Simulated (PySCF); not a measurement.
Geometry:
```csv
atom,x (Å),y (Å),z (Å)
C1,2.581,-0.110,0.435
C2,1.451,-0.400,-0.210
C3,0.153,0.171,0.256
O4,0.060,0.914,1.217
N5,-0.931,-0.207,-0.474
C6,-2.247,0.271,-0.144
H7,2.537,0.552,1.305
H8,3.548,-0.511,0.123
H9,1.454,-1.059,-1.086
H10,-0.804,-0.814,-1.270
H11,-2.352,1.351,-0.341
H12,-2.456,0.113,0.926
H13,-2.993,-0.271,-0.738
```

Geometry: PBE0-D3(BJ)/def2-SVP; GIAO absolute shieldings from PySCF, gas phase, non-relativistic, averaged over equivalent atoms.

At PBE0/pcSseg-1 (137 basis functions, 10 s wall time on 1 thread of an Arm Neoverse V1, shared host):
```
      atoms  σ (ppm)
         C3     19.3
         C1     46.8
         C2     48.4
         C6    156.7
         O4    -52.1
         N5    146.2
         H7    24.36
         H8    25.37
         H9    25.47
        H10    26.97
H11/H12/H13    28.45
```

Question: What do these become at PBE0/pcSseg-2?

Answer: 
```
      atoms  σ at PBE0/pcSseg-2  change
         C3                13.6    -5.7
         C1                43.5    -3.3
         C2                43.9    -4.5
         C6               155.7    -1.0
         O4               -48.1    +4.0
         N5               142.8    -3.4
         H7               24.23   -0.13
         H8               25.35   -0.02
         H9               25.13   -0.34
        H10               26.43   -0.54
H11/H12/H13               28.48   +0.03
```

The largest change is at C3 (amide carbonyl carbon). Cost: 314 basis functions, 37 s wall time on 1 thread of an Arm Neoverse V1, shared host. The order of the carbon signals is the same at both levels.

The C=O carbon of an acid or of an amide with N–H lies up to 10 ppm further downfield in solution, through hydrogen bonding that the calculation lacks.
